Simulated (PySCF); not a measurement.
Match the calculated data to a structure.

All candidates are C4H8O2.

- Polarisability: 60.7 au [PBE0/def2-SVPD]
- UV, strongest line: among the 8 lowest singlet transitions: S2 at 6.99 eV (177 nm, f = 0.296) [TDDFT PBE0/def2-SVPD]
- UV, first state: lowest singlet excitation: 6.59 eV (188 nm, f = 0.082) [TDDFT PBE0/def2-SVPD]
- Rotational structure: rotational constants A, B, C: 7.892, 2.074, 1.887 GHz [GFN2-xTB]
- Dipole: 0.78 D [PBE0/def2-SVPD]
- Triplet: lowest triplet excitation (Tamm–Dancoff): 4.28 eV [TDA PBE0/def2-SVPD]

Gas-phase values; electronic properties from PySCF, density fitting. Levels stand in brackets. Isolated species at its GFN2-xTB geometry (one conformer only).

Problem. Which candidate is it?
A. `C=COCOC`
B. `CCO[C@H]1CO1`
C. `CCOCC=O`
D. `CCC(=O)OC`

Solution. A. It is `C=COCOC`. Numbering: `[CH2:1]=[CH:2][O:3][CH2:4][O:5][CH3:6]`. Its formula, C4H8O2, gives 1 degree of unsaturation: 0 rings and 1 π bond in the structure found. The optimised geometry has point group C1 and is an asymmetric top.

The others, at the same levels:
- `CCO[C@H]1CO1` fails: its computed lowest singlet excitation is 7.70 eV (161 nm, f = 0.010) (against 6.59 eV), lowest triplet excitation (Tamm–Dancoff) is 7.59 eV (against 4.28 eV) and static isotropic polarisability is 55.9 au (against 60.7 au).
- `CCC(=O)OC` fails: its computed lowest singlet excitation is 6.01 eV (206 nm, f = 0.001) (against 6.59 eV), lowest triplet excitation (Tamm–Dancoff) is 5.45 eV (against 4.28 eV) and strongest line among the 8 lowest singlet transitions is S3 at 8.05 eV (154 nm, f = 0.106) (against S2 at 6.99 eV).
- `CCOCC=O` fails: its computed lowest singlet excitation is 4.10 eV (302 nm, f = 0.000) (against 6.59 eV), lowest triplet excitation (Tamm–Dancoff) is 3.49 eV (against 4.28 eV) and static isotropic polarisability is 57.9 au (against 60.7 au).

Each candidate is one conformer, not necessarily the lowest. Dipoles, sizes and rotational constants follow the conformer. The torsions of the flexible species, by atom-mapped SMILES:
- `[CH2:1]=[CH:2][O:3][CH2:4][O:5][CH3:6]`: C1–C2–O3–C4 170°, C2–O3–C4–O5 -65°, O3–C4–O5–C6 -66°
- `[CH3:1][CH2:2][O:3][C@H:4]1[CH2:5][O:6]1`: C1–C2–O3–C4 74°, C2–O3–C4–C5 -154°
- `[CH3:1][CH2:2][C:3](=[O:4])[O:5][CH3:6]`: C1–C2–C3–O4 0°, C2–C3–O5–C6 180°
- `[CH3:1][CH2:2][O:3][CH2:4][CH:5]=[O:6]`: C1–C2–O3–C4 178°, C2–O3–C4–C5 -75°, O3–C4–C5–O6 162°

Timing: 4 timed runs behind this (TDDFT PBE0/def2-SVPD; inputs of 14 atoms) took 24 to 41 s of wall time each, on one thread of Arm Neoverse N1 or Intel Xeon at 2.7 GHz (where recorded). Some hosts were shared with other jobs, which can slow a run.
